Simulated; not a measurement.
Input (CCSD(T)/aug-cc-pVDZ):

Input:
```yaml
crystal:
  periodic: [false, false, false]
  atoms:
    - {symbol: O, position_ang: [0.67531939, 0.08570826, 1.21578690]}
    - {symbol: C, position_ang: [0.06089834, 0.12797473, 0.10750752]}
    - {symbol: C, position_ang: [-0.32763936, 1.24106744, -0.61255944]}
    - {symbol: C, position_ang: [-0.29036899, -1.24656785, -0.50134071]}
    - {symbol: H, position_ang: [-0.90767409, -1.80678104, 0.20937975]}
    - {symbol: H, position_ang: [-0.85220183, 1.15134108, -1.55652673]}
    - {symbol: H, position_ang: [-0.11097141, 2.23680331, -0.23962904]}
    - {symbol: H, position_ang: [0.63084779, -1.82189023, -0.64414044]}
    - {symbol: H, position_ang: [-0.81989546, -1.17998507, -1.45702293]}
basis:
  gaussian:
    orbitals: aug-cc-pVDZ
total_charge: -1
magnetization: {spin_polarized: false}
correlation: {method: ccsd_t, electrons: outside_noble_gas}
```

Output:

```
WARN dft: RAYON_NUM_THREADS=4 ignored (pool sized by the plan → 4); use --threads N
Functional definition: HF
integrals: 0.33 GiB planned
1354 factors; integrals over basis functions are off by at most 8.9e-4 eV
mean field: 0.52 GiB planned
mean field evaluation 1: about -5204.9562 eV, gradient 3.1e1 eV
mean field evaluation 2: about -5204.9570 eV, gradient 3.1e1 eV
mean field evaluation 4: about -5207.5132 eV, gradient 4.3e0 eV
mean field evaluation 8: about -5207.5692 eV, gradient 1.1e-1 eV
mean field evaluation 16: about -5207.5624 eV, gradient 1.4e0 eV
mean field -5207.56933248 eV, -191.3746431514 hartree, gradient 2.0e-6 eV, S^2 0.000000; 0 other end points of the search recorded, 0 dependent functions left out
4 core orbitals not correlated
reference -5207.56933248 eV, -191.3746431514 hartree; 12, 12 occupied and 121, 121 virtual orbitals, 1354 factors
second order -17.57997281 eV of doubles, -0.00000000 eV of singles
coupled cluster: 0.75 GiB planned
cycle   1  -17.76889525 eV  change   -1.9e-1 eV  update   1.2e-1
cycle   2  -18.24031347 eV  change   -4.7e-1 eV  update   4.1e-2
cycle   3  -18.39081225 eV  change   -1.5e-1 eV  update   2.4e-2
cycle   4  -18.39858922 eV  change   -7.8e-3 eV  update   7.7e-3
cycle   5  -18.39253495 eV  change    6.1e-3 eV  update   4.6e-3
cycle   6  -18.39187725 eV  change    6.6e-4 eV  update   1.9e-3
cycle   7  -18.39220784 eV  change   -3.3e-4 eV  update   1.1e-3
cycle   8  -18.39205511 eV  change    1.5e-4 eV  update   5.5e-4
cycle   9  -18.39190075 eV  change    1.5e-4 eV  update   2.2e-4
cycle  10  -18.39206117 eV  change   -1.6e-4 eV  update   1.1e-4
cycle  11  -18.39202376 eV  change    3.7e-5 eV  update   5.0e-5
cycle  12  -18.39199530 eV  change    2.8e-5 eV  update   1.8e-5
cycle  13  -18.39199421 eV  change    1.1e-6 eV  update   9.8e-6
perturbative correction -0.73318670 eV, -0.0269441143 hartree
Total energy: -5226.69451339 eV, -192.0774805863 hartree
```
